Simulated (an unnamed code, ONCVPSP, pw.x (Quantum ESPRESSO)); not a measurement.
Ra: does the ONCV potential hold in the solid?

ONCVPSP 4.0.1.1 (patched build) input, shortened (lines: element, Z, core and valence counts, functional; n l f; lmax; l rc ep ncon nbas qcut; lloc lpopt rc5 dvloc0; l nproj debl; icmod fcfact rcfact), PBE, scalar-relativistic:

```
  Ra 88.00   13    3        4      upf
    1    0    2.00
    2    0    2.00
    2    1    6.00
    3    0    2.00
    3    1    6.00
    3    2   10.00
    4    0    2.00
    4    1    6.00
    4    2   10.00
    4    3   14.00
    5    0    2.00
    5    1    6.00
    5    2   10.00
    6    0    2.00
    6    1    6.00
    7    0    2.00
    2
    0    2.45    0.00    3    7    3.80
    1    2.30    0.00    4    8    3.00
    2    2.35    0.20    4    7    4.50
    4    5    1.70    1.00
    0    2    1.70
    1    1    3.40
    2    1    2.80
    0    0.00    0.00
```

In the d channel the program set the typed energies aside and used 0.050 Ha.

Crystal test: fcc Ra in pw.x 7.5, no spin, 9³ k-points, Fermi–Dirac smearing 0.01 Ry, cutoffs 90/360 Ry. The reference is all-electron LAPW (unnamed code) with the same functional, mesh and smearing; V0 and B0 come from Birch–Murnaghan fits to the pressures at five volumes. Errors are pseudo minus all-electron; Δ is the rms difference of the E(V) curves that follow from these fits, minima aligned, over ±6 % about the mean V0. Mesh and smearing are coarse, so the numbers serve the comparison and aren't converged zero-temperature values; the lattice is a test structure that the element need not adopt.

```tsv
V (Å³/atom)	P all-electron (GPa)	P pseudo (GPa)
64.820	0.85	0.80
66.526	0.60	0.55
68.232	0.38	0.33
69.938	0.19	0.13
71.644	0.01	-0.05
```

The all-electron pressure does not pass through zero within these volumes, so pressures are compared.

Pseudopotential: mean pressure error (GPa): -0.05. The generator flags a localised state at positive energy (s at 24 eV).

Task: At the middle volume, how do free energy and pressure move when the wave cutoff is lowered (ecutrho kept at four times it)?

Result:

```csv
cutoff (Ry),shift of F (meV/atom),shift of P (GPa)
40,+173.2,-0.65
54,+117.1,-0.05
72,+29.1,-0.56
```

The run at the middle volume (35 k-points, 7 iterations) took about 48 s on one core of a shared host (Neoverse-V1, 64 threads, 503 GiB, load 56).
